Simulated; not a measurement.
## Molecular dynamics of H4OSi

Input:

```yaml
crystal:
  periodic: [false, false, false]
  atoms:
    - { symbol: Si, position_ang: [0.159581, 0.042773, -0.345262] }
    - { symbol: O, position_ang: [0.677227, 0.19204, 1.514842] }
    - { symbol: H, position_ang: [0.594133, -0.661886, 1.973741] }
    - { symbol: H, position_ang: [1.515253, 0.008969, 0.549608] }
    - { symbol: H, position_ang: [-0.715337, 1.246255, -0.542369] }
    - { symbol: H, position_ang: [-0.810356, -1.10955, -0.33196] }
basis:
  gaussian: { orbitals: def2-SVP }
hamiltonian:
  xc: b3lyp
  dispersion: d4
md:
  timestep: 0.5
  n_steps: 200
  ensemble: nve
  temperature: 100.0
  initial_velocities: maxwell_boltzmann
  seed: 3857
```

Command:

```bash
$ dft run input.yaml --threads 1 --pin off --max-ram 2048MiB --backend cpu --events-out ev --progress --plain --runs-dir out
```

It starts at the highest image of a converged band. Of that band: Beside the main top the profile has a ripple of under 15 meV (maxima at images 1, 4), which may be a very shallow well or noise. Neighbouring images differ by up to 2.1 eV, so the band resolves the path poorly. A vibrational analysis at the climbing image gives one clearly imaginary mode, 1476i cm⁻¹: a first-order saddle point.

Output, in part (step lines, the closing report, with atoms numbered from 0):

```
md step     0: t =     0.00 fs  T =   100.0 K  F+E_penalty+E_count = -9983.83619939 eV  E_kin = 0.051704 eV  conserved = -9983.78449539 eV  (23 SCF iters)
md step     1: t =     0.50 fs  T =    95.7 K  F+E_penalty+E_count = -9983.83391122 eV  E_kin = 0.049463 eV  conserved = -9983.78444862 eV  (23 SCF iters)
md step     2: t =     1.00 fs  T =    84.3 K  F+E_penalty+E_count = -9983.82787802 eV  E_kin = 0.043591 eV  conserved = -9983.78428654 eV  (23 SCF iters)
md step     3: t =     1.50 fs  T =    70.7 K  F+E_penalty+E_count = -9983.82066237 eV  E_kin = 0.036580 eV  conserved = -9983.78408263 eV  (24 SCF iters)
md step     4: t =     2.00 fs  T =    60.9 K  F+E_penalty+E_count = -9983.81542588 eV  E_kin = 0.031480 eV  conserved = -9983.78394597 eV  (23 SCF iters)
md step     5: t =     2.50 fs  T =    58.7 K  F+E_penalty+E_count = -9983.81428315 eV  E_kin = 0.030336 eV  conserved = -9983.78394732 eV  (24 SCF iters)
md step     6: t =     3.00 fs  T =    64.1 K  F+E_penalty+E_count = -9983.81723444 eV  E_kin = 0.033166 eV  conserved = -9983.78406850 eV  (23 SCF iters)
md step     7: t =     3.50 fs  T =    73.9 K  F+E_penalty+E_count = -9983.82243530 eV  E_kin = 0.038217 eV  conserved = -9983.78421866 eV  (24 SCF iters)
[... lines left out ...]
Total energy: -9985.67966247 eV, -366.9669590589 hartree
Atom 0 at     0.167878     0.089678    -0.237119 Å, force     1.397164    -2.151519    -1.973285 eV/Å
Atom 1 at     0.664628     0.035314     1.514576 Å, force    -1.524734     1.073471    -3.568728 eV/Å
Atom 2 at     0.149096     0.833919     1.707648 Å, force     0.112605     0.210344     1.359754 eV/Å
Atom 3 at     1.237721    -0.765635    -0.993596 Å, force    -0.664459     0.246410     0.913192 eV/Å
Atom 4 at     0.363742     1.272717    -1.384095 Å, force    -0.503416    -0.455298     2.163783 eV/Å
Atom 5 at    -1.198069    -0.676514    -0.689810 Å, force     1.182841     1.076592     1.105283 eV/Å
Dipole moment:    -0.262383     0.342925     0.046890 e Å
```

The steps, from the saved trajectory:

```json
{"time (fs)": "0.0", "T (K)": "100", "potential energy less start (eV)": "0.000", "conserved less start (meV/atom)": "0.00"}
{"time (fs)": "3.0", "T (K)": "64", "potential energy less start (eV)": "0.019", "conserved less start (meV/atom)": "0.07"}
{"time (fs)": "6.0", "T (K)": "113", "potential energy less start (eV)": "-0.006", "conserved less start (meV/atom)": "0.10"}
{"time (fs)": "9.0", "T (K)": "396", "potential energy less start (eV)": "-0.152", "conserved less start (meV/atom)": "0.11"}
{"time (fs)": "12.0", "T (K)": "1410", "potential energy less start (eV)": "-0.676", "conserved less start (meV/atom)": "0.27"}
{"time (fs)": "15.0", "T (K)": "3782", "potential energy less start (eV)": "-1.905", "conserved less start (meV/atom)": "-0.18"}
{"time (fs)": "18.0", "T (K)": "5401", "potential energy less start (eV)": "-2.745", "conserved less start (meV/atom)": "-0.64"}
{"time (fs)": "21.0", "T (K)": "4620", "potential energy less start (eV)": "-2.338", "conserved less start (meV/atom)": "-0.27"}
{"time (fs)": "24.0", "T (K)": "3042", "potential energy less start (eV)": "-1.521", "conserved less start (meV/atom)": "0.01"}
{"time (fs)": "27.0", "T (K)": "1984", "potential energy less start (eV)": "-0.974", "conserved less start (meV/atom)": "0.05"}
{"time (fs)": "30.0", "T (K)": "1969", "potential energy less start (eV)": "-0.966", "conserved less start (meV/atom)": "0.01"}
{"time (fs)": "33.0", "T (K)": "2630", "potential energy less start (eV)": "-1.312", "conserved less start (meV/atom)": "-0.70"}
{"time (fs)": "36.0", "T (K)": "1994", "potential energy less start (eV)": "-0.976", "conserved less start (meV/atom)": "0.59"}
{"time (fs)": "39.0", "T (K)": "3341", "potential energy less start (eV)": "-1.681", "conserved less start (meV/atom)": "-0.85"}
{"time (fs)": "42.0", "T (K)": "2503", "potential energy less start (eV)": "-1.243", "conserved less start (meV/atom)": "-0.04"}
{"time (fs)": "45.0", "T (K)": "2176", "potential energy less start (eV)": "-1.072", "conserved less start (meV/atom)": "0.16"}
{"time (fs)": "48.0", "T (K)": "3679", "potential energy less start (eV)": "-1.851", "conserved less start (meV/atom)": "-0.13"}
{"time (fs)": "51.0", "T (K)": "5362", "potential energy less start (eV)": "-2.727", "conserved less start (meV/atom)": "-1.04"}
{"time (fs)": "54.0", "T (K)": "3353", "potential energy less start (eV)": "-1.678", "conserved less start (meV/atom)": "0.68"}
{"time (fs)": "57.0", "T (K)": "3448", "potential energy less start (eV)": "-1.736", "conserved less start (meV/atom)": "-0.84"}
{"time (fs)": "60.0", "T (K)": "2212", "potential energy less start (eV)": "-1.093", "conserved less start (meV/atom)": "-0.12"}
{"time (fs)": "63.0", "T (K)": "1460", "potential energy less start (eV)": "-0.701", "conserved less start (meV/atom)": "0.31"}
{"time (fs)": "66.0", "T (K)": "2932", "potential energy less start (eV)": "-1.466", "conserved less start (meV/atom)": "-0.28"}
{"time (fs)": "69.0", "T (K)": "4114", "potential energy less start (eV)": "-2.079", "conserved less start (meV/atom)": "-0.54"}
{"time (fs)": "72.0", "T (K)": "3750", "potential energy less start (eV)": "-1.886", "conserved less start (meV/atom)": "0.19"}
{"time (fs)": "75.0", "T (K)": "4274", "potential energy less start (eV)": "-2.161", "conserved less start (meV/atom)": "-0.42"}
{"time (fs)": "78.0", "T (K)": "4068", "potential energy less start (eV)": "-2.053", "conserved less start (meV/atom)": "-0.17"}
{"time (fs)": "81.0", "T (K)": "3535", "potential energy less start (eV)": "-1.777", "conserved less start (meV/atom)": "-0.08"}
{"time (fs)": "84.0", "T (K)": "3131", "potential energy less start (eV)": "-1.569", "conserved less start (meV/atom)": "-0.24"}
{"time (fs)": "87.0", "T (K)": "2466", "potential energy less start (eV)": "-1.223", "conserved less start (meV/atom)": "0.03"}
{"time (fs)": "90.0", "T (K)": "3264", "potential energy less start (eV)": "-1.637", "conserved less start (meV/atom)": "-0.28"}
{"time (fs)": "93.0", "T (K)": "4064", "potential energy less start (eV)": "-2.051", "conserved less start (meV/atom)": "-0.21"}
{"time (fs)": "96.0", "T (K)": "4128", "potential energy less start (eV)": "-2.084", "conserved less start (meV/atom)": "-0.27"}
{"time (fs)": "99.0", "T (K)": "3778", "potential energy less start (eV)": "-1.902", "conserved less start (meV/atom)": "-0.11"}
```

The run went to its last step. The conserved energy stayed within 1.3 meV per atom of its start (net change -0.18 meV per atom), so the integration is sound. The kinetic energy rose, since the run started high on the potential surface and went downhill. A run of 0.1 ps of so small a system gives no equilibrium averages. The orbitals stay closed-shell, which can raise the energy where a bond breaks towards radicals; this wasn't checked here.

Between its relaxed ends the band would form O2–H4 and break Si1–H4. These pairs go: O2–H4 1.29 → 2.69 Å, Si1–H4 1.62 → 1.56 Å. In the last frame they stand as before the step (other bonds may differ from the relaxed reactants and products). These pairs come and go: their bonding changes 6 times, last at 66 of 100 fs, so the outcome isn't settled. It ends as one piece, H4OSi. Pairs count as bonded within 1.25 times the sum of covalent radii (0.12 Å more for H–H).

Last frame:

```xyz
6
Properties=species:S:1:pos:R:3
Si 0.168 0.090 -0.237
O 0.665 0.035 1.515
H 0.149 0.834 1.708
H 1.238 -0.766 -0.994
H 0.364 1.273 -1.384
H -1.198 -0.676 -0.690
```

Time of the run: 4 min on 1 thread of AMD EPYC 7R43 64-Core Processor (Zen 3), with other jobs on the host, peak memory 0.11 GiB.
